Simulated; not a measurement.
`CC(O)C#N` + `C=N` → `C=NC(C)O` + `C#N`  (substitution at a C–C bond)

Computed with an electronic-structure code on PBE0-D4/def2-TZVP structures; ΔE is electronic, products minus reactants. CCSD(T)/CBS adds triple-zeta CCSD(T) − MP2 to the extrapolated MP2 energy (def2 sets, frozen cores). This one scheme is used for every species. DFT in def2-TZVPP. B3LYP here is the variant with VWN-RPA as its local correlation; programs differ in this. Each species was taken in one conformer, which may not be the lowest.

Is it downhill or uphill in electronic energy at CCSD(T)/CBS, and by how much? (Estimate.)

Computed: Uphill: ΔE = +0.09 eV.

What do these levels give: r2SCAN-D4, PBE0-D4, B3LYP-D4, ωB97X-V, ωB97M-V, B2PLYP, B3LYP, HF/def2-TZVPP, MP2/def2-TZVPP, SCS-MP2/def2-TZVPP, MP2/def2-QZVPP, CCSD/CBS(def2)? (An estimate is asked.)

The program gave: r2SCAN-D4 0.12, PBE0-D4 0.15, B3LYP-D4 0.12, ωB97X-V 0.12, ωB97M-V 0.12, B2PLYP 0.13, B3LYP 0.16, HF/def2-TZVPP 0.18, MP2/def2-TZVPP 0.09, SCS-MP2/def2-TZVPP 0.10, MP2/def2-QZVPP 0.08, CCSD/CBS(def2) 0.10 eV.

Largest T1 diagnostic among the species: 0.014.

In def2-TZVPP, CCSD(T) changes the Hartree–Fock value by −0.09 eV (the triples alone add −0.02 eV) and MP2 changes it by −0.09 eV. The D4 term adds −0.03 eV with B3LYP and −0.02 eV with PBE0; it sums over pairs of atoms, weighted by their polarisabilities, and B3LYP, whose exchange is more repulsive, gets the larger term.

Wall-clock times of runs on species here (3 to 12 atoms): PBE0-D4/def2-TZVPP single point (4 runs), 0.3 to 3.4 s each; CCSD(T)/def2-TZVPP single point (4 runs), 0.6 s to 2.7 min each. They ran on 2 to 4 threads of Arm Neoverse V1 or Arm Neoverse V2 (where recorded). Some hosts were shared, so the times are rough. The program was a development build.
